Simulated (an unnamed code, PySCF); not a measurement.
Complex: HF (SMILES F) (first 2 atoms) with HF (SMILES F); geometry from B3LYP-D3(BJ)/def2-TZVP.
(charge 0, multiplicity 1):
```xyz
4

F     -0.002    -0.046     0.241
H     -0.531    -0.702    -0.147
F     -0.142    -0.336     2.938
H      0.003    -0.114     2.044
```

Basis-set superposition error: the interaction energy with monomers in their own basis, and in the dimer's basis (counterpoise).

Programs: unnamed code (Gaussian orbitals); PySCF for 6-31G* rows, M06-2X.

| level | uncorrected (kJ/mol) | counterpoise (kJ/mol) | difference |
|---|---|---|---|
| HF/6-31G* | -26.0 | -19.3 | 6.7 |
| HF/aug-cc-pVDZ | -16.9 | -15.8 | 1.1 |
| PBE/def2-TZVPPD | -19.7 | -19.5 | 0.2 |
| B3LYP/def2-TZVPPD | -18.8 | -18.6 | 0.2 |
| PBE0/def2-TZVPPD | -19.9 | -19.8 | 0.1 |
| M06-2X/def2-TZVPPD | -20.8 | -20.6 | 0.2 |
| wB97X-V/def2-TZVPPD | -19.8 | -19.6 | 0.1 |
| CCSD/aug-cc-pVDZ | -19.3 | -16.3 | 3.0 |
| CCSD/aug-cc-pVTZ | -19.7 | -17.6 | 2.1 |
| CCSD(T)/aug-cc-pVDZ | -20.2 | -16.7 | 3.5 |

The error is largest for HF/6-31G* (6.7 kJ/mol) and smallest for PBE0/def2-TZVPPD (0.1 kJ/mol).

The unnamed code is a quantum-chemistry and plane-wave program.
